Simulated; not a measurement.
Antifluorite Mg2Si, treated with r²SCAN0 (PAW).

Settings: plane-wave cutoff 520 eV, 8×8×8 k mesh, Fermi–Dirac smearing 0.01 eV, scalar-relativistic PAW data made under PBE.

The cell has the measured lattice parameters. Conventional cell: a = 6.3470 Å, b = 6.3470 Å, c = 6.3470 Å, α = 90.00°, β = 90.00°, γ = 90.00°.

```
Mg2Si
1.0
    0.00000     3.17350     3.17350
    3.17350     0.00000     3.17350
    3.17350     3.17350     0.00000
Mg Si
2 1
Direct
  0.25000   0.25000   0.25000
  0.75000   0.75000   0.75000
  0.00000   0.00000   0.00000
```

List the 5 lowest band energies at Γ above −25 eV (eV, relative to the valence band maximum), grouping those that round alike.

At Γ: -10.61, 0.00 (×3), 3.40.

Note: cell and atoms aren't relaxed at this level (pressure -0.7 GPa).
